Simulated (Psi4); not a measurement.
# UM06-L/def2-TZVPPD run of O2F (SMILES [O]OF)

Aim: the vertical ionisation energy of O2F at UM06-L/def2-TZVPPD, from 2 runs. 

The calculation is run with Psi4 1.11.

5 further runs of the same task are left out: 3 that didn't finish, 2 set aside as unsound or not needed.

## (1) The molecule

O2F has 3 atoms, charge 0, and is taken as a doublet. As SMILES, `[O]OF`. Geometry: relaxed at PBE0-D4/def2-TZVP.

Bond lengths: O1–O2 1.181 Å. A long bond or contact: O2–F3 1.573 Å.

## (2) The energy at UM06-L/def2-TZVPPD

Contents of job.dat:

```
memory 2200 mb

molecule molecule1 {
  0 2
  O      0.933400    -0.295440     0.482240
  O      0.133270     0.497870     0.127930
  F     -1.066650    -0.202430    -0.610160
  units angstrom
  symmetry c1
  no_reorient
  no_com
}

set globals {
  basis                def2-TZVPPD
  reference            uks
  puream               true
  e_convergence        1e-09
  d_convergence        1e-08
  scf_type             pk
  dft_radial_points    99
  dft_spherical_points 590
  maxiter              100
}

e, wfn = energy('m06-l', return_wfn=True)
```

Started as:

```console
psi4 -i job.dat -o job.out -n 1
```

job.out:

```text
[...]
  Running in c1 symmetry.
[...]
  Nuclear repulsion =   69.596692195353654
[...]
  Multiplicity = 2
[...]
  Nalpha       = 13
  Nbeta        = 12
[...]
    Number of basis functions: 120
[...]
   @UKS iter   1:  -250.07376131806288   -2.97241e-01   4.05462e-03 DIIS/ADIIS
[...]
   @UKS iter  16:  -250.14938243598277   -1.84741e-12   8.55868e-09 DIIS
[...]
   @S^2 Observed:                7.752769632E-01
[...]
    Orbital Energies [Eh]
    ---------------------
    Alpha Occupied:
       1A    -24.498892     2A    -19.220101     3A    -19.143655
       4A     -1.346294     5A     -1.120507     6A     -0.831326
       7A     -0.578476     8A     -0.571694     9A     -0.558079
      10A     -0.363253    11A     -0.350990    12A     -0.345042
      13A     -0.277742
    Alpha Virtual:
      14A     -0.169334    15A      0.033181    16A      0.043543
      17A      0.049893    18A      0.057207    19A      0.101168
      20A      0.102199    21A      0.110409    22A      0.132663
      23A      0.145344    24A      0.164404    25A      0.183801
[...]
  @UKS Final Energy:  -250.14938243598277
   => Energetics <=
    Nuclear Repulsion Energy =             69.5966921953536541
    One-Electron Energy =                -483.8663653757369048
    Two-Electron Energy =                 191.5489184556241185
    DFT Exchange-Correlation Energy =     -27.4286277112236014
    Empirical Dispersion Energy =           0.0000000000000000
    VV10 Nonlocal Energy =                  0.0000000000000000
    Total Energy =                       -250.1493824359827727
[...]
 Multipole Moments:
 ------------------------------------------------------------------------------------
     Multipole            Electronic (a.u.)      Nuclear  (a.u.)        Total (a.u.)
 ------------------------------------------------------------------------------------
 L = 1.  Multiply by 2.5417464519 to convert [e a0] to [Debye]
 Dipole X            :          2.5272227           -2.0153740            0.5118486
 Dipole Y            :          0.6047853           -0.3825373            0.2222480
 Dipole Z            :          1.4593644           -1.1528841            0.3064803
 Magnitude           :                                                    0.6366423
[...]
```

Run time: 29 s. Hardware: 1 thread of Intel Xeon 6975P-C (Granite Rapids), shared host; peak memory 0.76 GiB.

## (3) The singlet cation at the same level

Contents of job.py:

```python
import psi4

psi4.set_memory('2200 MB')
psi4.set_num_threads(1)
psi4.set_output_file('fo2.out', False)

m = psi4.geometry("""
1 1
O
O 1 1.181137
F 2 1.573215 1 111.00452
symmetry c1
""")

psi4.set_options({
    'basis': 'def2-TZVPPD',
    'reference': 'rks',
    'puream': True,
    'e_convergence': 1e-09,
    'd_convergence': 1e-08,
    'scf_type': 'pk',
    'dft_radial_points': 99,
    'dft_spherical_points': 590,
})

e, wfn = psi4.energy('m06-l', return_wfn=True)
psi4.oeprop(wfn, 'MULLIKEN_CHARGES', 'MAYER_INDICES', 'QUADRUPOLE', title='M06-L')
print(f'total energy {e:.8f} hartree = {e * 27.211386:.5f} eV')
```

Started as:

```console
python job.py
```

fo2.out:

```text
[...]
  Running in c1 symmetry.
[...]
  Nuclear repulsion =   69.596685161349086
[...]
  Multiplicity = 1
[...]
  Nalpha       = 12
  Nbeta        = 12
[...]
    Number of basis functions: 120
[...]
   @RKS iter   1:  -249.51359472005814    2.62926e-01   5.30064e-03 DIIS/ADIIS
[...]
   @RKS iter  14:  -249.69444853680213   -2.44427e-12   1.36654e-09 DIIS
[...]
    Orbital Energies [Eh]
    ---------------------
    Doubly Occupied:
       1A    -24.891746     2A    -19.665090     3A    -19.580030
       4A     -1.738327     5A     -1.487337     6A     -1.199466
       7A     -0.954389     8A     -0.934151     9A     -0.927958
      10A     -0.714614    11A     -0.710566    12A     -0.698551
[...]
  @RKS Final Energy:  -249.69444853680213
   => Energetics <=
    Nuclear Repulsion Energy =             69.5966851613490860
    One-Electron Energy =                -474.1764774376929381
    Two-Electron Energy =                 181.8083136580114001
    DFT Exchange-Correlation Energy =     -26.9229699184697147
    Empirical Dispersion Energy =           0.0000000000000000
    VV10 Nonlocal Energy =                  0.0000000000000000
    Total Energy =                       -249.6944485368021276
[...]
 Multipole Moments:
 ------------------------------------------------------------------------------------
     Multipole            Electronic (a.u.)      Nuclear  (a.u.)        Total (a.u.)
 ------------------------------------------------------------------------------------
 L = 1.  Multiply by 2.5417464519 to convert [e a0] to [Debye]
 Dipole X            :          0.1896666           -0.8745064           -0.6848398
 Dipole Y            :         -0.2011521            0.6874175            0.4862654
 Dipole Z            :          0.0000000            0.0000000            0.0000000
 Magnitude           :                                                    0.8399164
 L = 2.  Multiply by 1.3450342976 to convert [e a0^2] to [Debye ang]
 Quadrupole XX       :        -52.1631935           44.3989676           -7.7642259
 Quadrupole XY       :         33.6296845          -34.9004028           -1.2707183
[...]
  Mulliken Charges: (a.u.)
   Center  Symbol    Alpha    Beta     Spin     Total
       1     O     3.83217  3.83217  0.00000  0.33566
       2     O     3.68596  3.68596  0.00000  0.62808
       3     F     4.48187  4.48187  0.00000  0.03626
   Total alpha = 12.00000, Total beta = 12.00000, Total charge =  1.00000
  Mayer Bond Indices:
[...]
```

On the terminal:

```text
total energy -249.69444854 hartree = -6794.53202 eV
```

It took 18 s on 1 thread of Intel Xeon 6975P-C (Granite Rapids), shared host; peak memory 0.74 GiB.

## (4) Summary of results

Level: UM06-L/def2-TZVPPD.

```
                                          quantity          value
                         doublet O2F: total energy  -250.14938 Eh
                        doublet O2F: dipole moment         1.62 D
   doublet O2F: HOMO energy (highest over α and β)       -7.56 eV
    doublet O2F: LUMO energy (lowest over α and β)       -5.17 eV
                                 doublet O2F: ⟨S²⟩          0.775
                      singlet cation: total energy  -249.69445 Eh
                       singlet cation: HOMO energy      -19.01 eV
                       singlet cation: LUMO energy      -17.09 eV
                     singlet cation: HOMO–LUMO gap        1.92 eV
vertical ionisation energy (to the singlet cation)      12.379 eV
```

What this shows: Removing an electron at fixed nuclei costs 12.38 eV (285 kcal/mol). Only the singlet of the ionised species was computed; a triplet could lie lower. Mulliken charges (singlet cation) run from +0.04 on F3 to +0.63 on O2; in a basis this large or diffuse they mean little.
